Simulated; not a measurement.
A made-up structure of C₃H₄F (charge -1), closed shell:

```xyz
8
angstrom
C -0.6749 0.6626 0.4619
C -0.2231 -0.2404 -0.1477
C 0.9402 -0.3764 -0.2866
F -1.1570 -1.2470 -0.7656
H -1.6493 0.6535 0.2703
H -0.0429 1.4829 0.9967
H 1.0600 -1.2890 -0.6597
H 1.7469 0.3539 0.1308
```

It is relaxed with PBE-D4/def2-SVPD and then PBE0-D4/def2-TZVPD. Atoms count as bonded within 1.22 times the sum of their covalent radii (H–H: 0.88 Å). The end point is not checked to be a true minimum.

Does its bonding change? (Judge from chemistry; the calculation decides.)

The calculation gives: No: no bond forms or breaks.

Where it ends: The first stage lowers the energy by 5.13 eV in 9 steps. It ends as C₃H₄F ([CH2][C]([CH2])[F]), total charge -1:
C1  (-0.874, 0.782, 0.529)
C2  (-0.207, -0.223, -0.137)
C3  (1.119, -0.517, -0.367)
F4  (-1.072, -1.155, -0.709)
H5  (-1.945, 0.893, 0.414)
H6  (-0.315, 1.558, 1.037)
H7  (1.400, -1.480, -0.775)
H8  (1.893, 0.142, 0.006)
(Å)

Labels in which every atom is bracketed show which atoms are joined, not bond orders.

For scale, one of the runs: PBE0-D4/def2-TZVPD relaxation, 187 basis functions, launched by `dft run in.yaml --threads 2 --pin off --events-out ev --progress --plain --max-ram 4352MiB`. Hardware: 2 CPU threads of an Arm Neoverse V2, shared host. Wall time about 27 s.
